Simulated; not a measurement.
in.yaml

```yaml
crystal:
  periodic: [false, false, false]
  atoms:
    - {symbol: N, position_ang: [0.000000, 0.000000, -1.952000]}
    - {symbol: Al, position_ang: [0.000000, 0.000000, -0.104200]}
    - {symbol: P, position_ang: [0.000000, 0.000000, 2.056200]}
basis:
  gaussian: {orbitals: cc-pVDZ}
magnetization: {spin_polarized: false, initial_magnetization: 1}
correlation: {method: fic_mrcisd_q, electrons: outside_noble_gas}
scf: {lower_state_search: off}
```

```sh
$ dft run in.yaml --threads 1 --pin off --events-out ev --progress --plain --max-ram 2393MiB
```

Question: What does the program do with this input?

Answer: Refused. The input was made wrong on purpose (method needs an active space), so the run isn't a sound calculation of what was asked.
```
Error: this correlation method needs an active space: name one as the reference
```

Timing: the CCSD(T)/cc-pVDZ run behind this (3 atoms in its input) lasted 0.03 s of wall time on one thread of Arm Neoverse V1. The host was shared with other jobs. The program was a development build.
